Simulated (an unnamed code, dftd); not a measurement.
Reaction: C2H4O2 (SMILES COC=O) → C2H3O2 (SMILES O=CO[CH2], doublet) + H (doublet) (the C-H bond breaks)
Each species at its own B3LYP-D3(BJ)/def2-TZVP minimum (unnamed code), one conformer.

Quantity: bond dissociation energy (enthalpy at 298 K, B3LYP-D3(BJ) rigid-rotor harmonic-oscillator terms), in kcal/mol. Radicals and triplets start from unrestricted determinants; spin-orbit coupling is neglected. Correlated methods leave the cores frozen. Rows without X2C or -DK are non-relativistic. CBS(X,Y): correlation extrapolated as X^-3, Hartree-Fock from the larger set. A bracket is a step between two methods taken in the basis named. The functionals are non-relativistic, so their misses hold any scalar relativity. Double hybrids freeze cores in their MP2 part. 'core' is core correlation in cc-pwCVTZ, 'X2C' scalar relativity in cc-pVTZ-DK, both at CCSD(T). Where a partner has so few electrons that a lower coupled-cluster level is exact, that level stands in.

Compared with CCSD(T)/CBS(cc-pVTZ,cc-pVQZ) + [CCSDT(Q) - CCSD(T)]/cc-pVDZ + core + X2C (unnamed code): 100.2 kcal/mol.

Costs are rough ratios of core time, to one figure, on one kind of shared machine, summed over the single points of the molecules; atoms, geometries and frequencies are left out. The first row took roughly 20 core seconds; short runs hold start-up time.

```csv
level,program,cost relative to the first row,difference (kcal/mol)
B3LYP-D4/def2-TZVPD,unnamed code + dftd4,1,-3.4
CAM-B3LYP-D3(BJ)/def2-TZVPD,unnamed code + dftd3,1,-2.7
r2SCANh/def2-TZVPD,unnamed code,1,-6.4
B2PLYP-D3(BJ)/def2-TZVPD,unnamed code + dftd3,2,-3.0
B2GP-PLYP-D4/def2-TZVPD,unnamed code + dftd4,2,-2.8
wB97M-V/def2-TZVPD,unnamed code,2,-1.4
CCSD(T)/cc-pVTZ,unnamed code,9,-1.3
```

The dearest row costs roughly 9 times the first. Costs within a factor of two don't rank. The table holds for this case alone.
